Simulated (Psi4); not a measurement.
# wB97X/aug-cc-pVDZ run of AlH3Cl− (SMILES [H][Al-]([H])([H])[Cl])

Aim: the vertical singlet–triplet gap of AlH3Cl− at wB97X/aug-cc-pVDZ, from 2 runs. 

The calculation is run with Psi4 1.11.

6 further runs of the same task are left out: 4 that didn't finish, 2 set aside as unsound or not needed.

### Step 1. The structure to begin with

The species is AlH3Cl− (5 atoms), meant as a singlet with charge -1. As SMILES, `[H][Al-]([H])([H])[Cl]`. The shape comes from GFN2-xTB, which is rough for such elements, and wasn't checked as a minimum.

Bond lengths: Al1–Cl2 2.096 Å, Al1–H3 1.609 Å, Al1–H4 1.608 Å, Al1–H5 1.609 Å. Angles: Cl2–Al1–H3 107.0°, Cl2–Al1–H4 107.2°, Cl2–Al1–H5 107.4°, H3–Al1–H4 111.6°, H3–Al1–H5 111.7°, H4–Al1–H5 111.8°.

### Step 2. Energy and forces at wB97X/aug-cc-pVDZ

Contents of calc.dat:

```
memory 1600 mb

molecule {
  -1 1
  Al
  Cl 1 r2
  H 1 r3 2 a3
  H 1 r4 3 a4 2 d4
  H 1 r5 4 a5 3 d5

  r2 = 2.096168
  r3 = 1.608741
  a3 = 107.021
  r4 = 1.607812
  a4 = 111.56814
  d4 = 116.91382
  r5 = 1.608548
  a5 = 111.75907
  d5 = -125.81606
  symmetry c1
}

set globals {
  basis                aug-cc-pVDZ
  puream               true
  e_convergence        1e-09
  d_convergence        1e-08
  scf_type             pk
  dft_radial_points    99
  dft_spherical_points 590
}

e_tot, wfn = gradient("wb97x", return_wfn=True)
print_variables()
```

Run with:

```console
$ psi4 -i calc.dat -o calc.out -n 1
```

calc.out:

```text
[...]
  Running in c1 symmetry.
[...]
  Nuclear repulsion =   78.229439764932451
[...]
  Multiplicity = 1
[...]
  Nalpha       = 17
  Nbeta        = 17
[...]
    Number of basis functions: 81
[...]
   @RKS iter   1:  -704.48334534043056   -5.84609e-01   3.14469e-03 ADIIS/DIIS
[...]
   @RKS iter  10:  -704.53294835555096   -2.95586e-12   1.71572e-09 DIIS
[...]
    Orbital Energies [Eh]
    ---------------------
    Doubly Occupied:
       1A   -101.292438     2A    -55.853198     3A     -9.332895
       4A     -7.089896     5A     -7.086458     6A     -7.086454
       7A     -4.030647     8A     -2.582931     9A     -2.579050
      10A     -2.579044    11A     -0.738695    12A     -0.355101
      13A     -0.252412    14A     -0.252394    15A     -0.250738
      16A     -0.180056    17A     -0.179712
[...]
  @RKS Final Energy:  -704.53294835555096
   => Energetics <=
    Nuclear Repulsion Energy =             78.2294397649324509
    One-Electron Energy =               -1137.4420659545585295
    Two-Electron Energy =                 390.9859829133076232
    DFT Exchange-Correlation Energy =     -36.3063050792324802
    Empirical Dispersion Energy =           0.0000000000000000
    VV10 Nonlocal Energy =                  0.0000000000000000
    Total Energy =                       -704.5329483555508432
[...]
 Multipole Moments:
 ------------------------------------------------------------------------------------
     Multipole            Electronic (a.u.)      Nuclear  (a.u.)        Total (a.u.)
 ------------------------------------------------------------------------------------
 L = 1.  Multiply by 2.5417464519 to convert [e a0] to [Debye]
 Dipole X            :          0.0061029           -0.0035802            0.0025227
 Dipole Y            :         -0.0119022            0.0065023           -0.0053999
 Dipole Z            :          5.5144588           -4.3272118            1.1872470
 Magnitude           :                                                    1.1872619
[...]
  -Total Gradient:
     Atom            X                  Y                   Z
    ------   -----------------  -----------------  -----------------
       1        0.000035305159    -0.000341125185     0.037791325787
       2       -0.000098247133     0.000127969661    -0.047596146529
       3       -0.000066632369    -0.006250324886     0.003394411203
       4        0.005518590316     0.003292787019     0.003398832124
       5       -0.005388372275     0.003169138269     0.003252956747
[...]
```

It took 35 s on 1 thread of Intel Xeon 6975P-C (Granite Rapids), shared host; peak memory 1.1 GiB.

### Step 3. The triplet at the same level

Contents of job.py:

```python
import psi4

psi4.set_memory('1600 MB')
psi4.set_num_threads(1)
psi4.core.set_output_file('output.dat', False)

mol = psi4.geometry("""
-1 3
Al    -0.002450     0.000420    -0.134210
Cl     0.013850    -0.018360     1.961810
H      1.532100     0.011680    -0.616990
H     -0.775390     1.334390    -0.590440
H     -0.768110    -1.328130    -0.620160
symmetry c1
no_reorient
no_com
""")

psi4.set_options({
    'basis': 'aug-cc-pVDZ',
    'reference': 'uks',
    'puream': True,
    'e_convergence': 1e-09,
    'd_convergence': 1e-08,
    'scf_type': 'pk',
    'dft_radial_points': 99,
    'dft_spherical_points': 590,
    'maxiter': 200,
})

energy_value, wavefunction = psi4.gradient("wb97x", molecule=mol, return_wfn=True)
psi4.oeprop(wavefunction, "QUADRUPOLE", "WIBERG_LOWDIN_INDICES", "MULLIKEN_CHARGES")
print('gradient / Eh bohr^-1')
print(energy_value.np.round(6))
print(f'energy = {wavefunction.energy():.10f} Eh')
```

Run with:

```console
$ python job.py
```

output.dat, shortened:

```text
[...]
  Running in c1 symmetry.
[...]
  Nuclear repulsion =   78.229455153542773
[...]
  Multiplicity = 3
[...]
  Nalpha       = 18
  Nbeta        = 16
[...]
    Number of basis functions: 81
[...]
   @UKS iter   1:  -704.23017689178835   -3.31440e-01   3.08164e-03 DIIS/ADIIS
[...]
   @UKS iter  53:  -704.32658416511276   -2.29647e-11   9.81304e-09 DIIS
[...]
   @S^2 Observed:                2.013516793E+00
[...]
  @UKS Final Energy:  -704.32658416511276
   => Energetics <=
    Nuclear Repulsion Energy =             78.2294551535427729
    One-Electron Energy =               -1133.5571385824566732
    Two-Electron Energy =                 387.1863659784574452
    DFT Exchange-Correlation Energy =     -36.1852667146564357
    Empirical Dispersion Energy =           0.0000000000000000
    VV10 Nonlocal Energy =                  0.0000000000000000
    Total Energy =                       -704.3265841651128767
[...]
  -Total Gradient:
     Atom            X                  Y                   Z
    ------   -----------------  -----------------  -----------------
       1        0.046750526163     0.003875482569     0.013150809818
       2       -0.005562127675    -0.000170652604    -0.027472625275
       3       -0.019261378381    -0.001368874852     0.008462595966
       4       -0.010970053559    -0.008251705269     0.003202132627
       5       -0.010892736630     0.005941123634     0.002786703613
[...]
 Multipole Moments:
 ------------------------------------------------------------------------------------
     Multipole            Electronic (a.u.)      Nuclear  (a.u.)        Total (a.u.)
 ------------------------------------------------------------------------------------
 L = 1.  Multiply by 2.5417464519 to convert [e a0] to [Debye]
 Dipole X            :         -0.5928119            0.3632054           -0.2296066
 Dipole Y            :          0.4815151           -0.5456017           -0.0640867
 Dipole Z            :        -51.9808102           56.2731149            4.2923047
 Magnitude           :                                                    4.2989192
 L = 2.  Multiply by 1.3450342976 to convert [e a0^2] to [Debye ang]
 Quadrupole XX       :        -50.9932592           12.6483261          -38.3449331
 Quadrupole XY       :         -0.4315576           -0.0034426           -0.4350003
[...]
  Mulliken Charges: (a.u.)
   Center  Symbol    Alpha    Beta     Spin     Total
[...]
```

The script printed:

```text
gradient / Eh bohr^-1
[[ 0.046751  0.003875  0.013151]
 [-0.005562 -0.000171 -0.027473]
 [-0.019261 -0.001369  0.008463]
 [-0.01097  -0.008252  0.003202]
 [-0.010893  0.005941  0.002787]]
energy = -704.3265841651 Eh
```

Wall time 75 s (1 thread of Intel Xeon 6975P-C (Granite Rapids), shared host); peak memory 1.1 GiB.

### Step 4. Summary of results

Level: wB97X/aug-cc-pVDZ.

| quantity | value |
| --- | --- |
| singlet: total energy | -704.53295 Eh |
| singlet: HOMO energy | -4.89 eV |
| singlet: LUMO energy | 3.68 eV |
| singlet: HOMO–LUMO gap (to an unbound level, set by the basis) | 8.57 eV |
| singlet: largest force on an atom | 2.448 eV/Å |
| triplet: total energy | -704.32658 Eh |
| triplet: HOMO energy (highest over α and β) | 0.57 eV |
| triplet: ⟨S²⟩ | 2.014 |
| triplet: largest force on an atom | 2.505 eV/Å |
| vertical energy of the triplet above the singlet | 5.615 eV |

In words: At this shape the triplet lies 5.62 eV (129 kcal/mol) above the singlet. For an anion a state so high probably lies above electron detachment. The largest force (singlet) is 2.45 eV/Å: the shape isn't a stationary point for this species at this level. The HOMO (triplet) lies at positive energy, 0.57 eV; only total energies tell whether the electron is bound.
